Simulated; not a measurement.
`FCC1(F)C=N1` + `N=CF` → `F/C=N\CF` + `FC1C=N1`  (substitution at a C–C bond)

Isolated molecules relaxed with PBE0-D4/def2-TZVP; ΔE leaves out vibrations. CBS: MP2 limit from def2 TZ/QZ plus the TZ coupled-cluster correction, frozen cores. This one scheme is used for every species. DFT in def2-TZVPP. B3LYP here is the variant with VWN-RPA as its local correlation; programs differ in this. Each species was taken in one conformer, which may not be the lowest.

`FCC1(F)C=N1`:

Z-matrix (Å, degrees):
```
C
C 1 1.491
F 1 1.379 2 110.7
H 1 1.094 2 109.8 3 119.4
H 1 1.092 2 109.6 3 -119.8
C 2 1.422 1 127.2 3 85.9
F 2 1.364 1 111.7 3 -72.8
N 2 1.476 1 120.1 3 148.2
H 6 1.082 2 153.9 1 -84.4
```

`N=CF`:

```xyz
5

N     0.558    0.771    0.079
C    -0.292   -0.124   -0.051
F    -1.558    0.192   -0.303
H     1.472    0.370    0.267
H    -0.180   -1.209    0.009
```

`F/C=N\CF`:

Cartesian coordinates in Å:
```
F -1.526 -1.030 -0.658
C -1.001 0.182 -0.855
N 0.011 0.649 -0.313
C 0.856 0.038 0.635
F 0.521 -1.245 1.014
H -1.586 0.743 -1.580
H 0.859 0.658 1.538
H 1.867 0.005 0.218
```

`FC1C=N1`:

```xyz
6

F    -0.177    0.287   -1.647
C     0.241   -0.238   -0.464
C    -0.187    0.357    0.751
N    -0.813   -0.694    0.451
H     1.134   -0.837   -0.605
H    -0.197    1.125    1.514
```

Task: Is it downhill or uphill in electronic energy at CCSD(T)/CBS, and by how much? (Estimate.)

Result: The calculation gave: Uphill: ΔE = +26.3 kJ/mol.

Task: What do these levels give: ωB97M-V, B3LYP, HF/def2-TZVPP, SCS-MP2/def2-TZVPP, HF/def2-QZVPP, CCSD/CBS(def2)? (Estimate.)

Result: The calculation gave: ωB97M-V 24.7, B3LYP 16.8, HF/def2-TZVPP 22.5, SCS-MP2/def2-TZVPP 24.1, HF/def2-QZVPP 23.0, CCSD/CBS(def2) 26.7 kJ/mol.

Largest T1 diagnostic among the species: 0.013.

From PBE to PBE0 (25 % exact exchange), in def2-TZVPP and without D4, ΔE moves by +3.4 kJ/mol.

Wall-clock times of runs on species here (5 to 9 atoms): PBE0-D4/def2-TZVPP single point (4 runs), 0.75 to 2.1 s each on 2 to 4 threads; B97M-V/def2-TZVPP single point (3 runs), 2.3 to 6 s each on 2 threads; MP2/def2-QZVPP single point (3 runs), 8.5 to 17 s each on 2 to 4 threads; PBE0-D4/def2-TZVP relaxation (4 runs), 7 to 31 s each on 2 to 4 threads; CCSD(T)/def2-TZVPP single point (4 runs), 5.5 s to 2.2 min each on 2 to 4 threads; CCSD(T)/def2-QZVPP single point, 5.7 min on 2 threads. They ran on various AMD EPYC and Arm Neoverse processors. The hosts were shared, and the program was a development build.
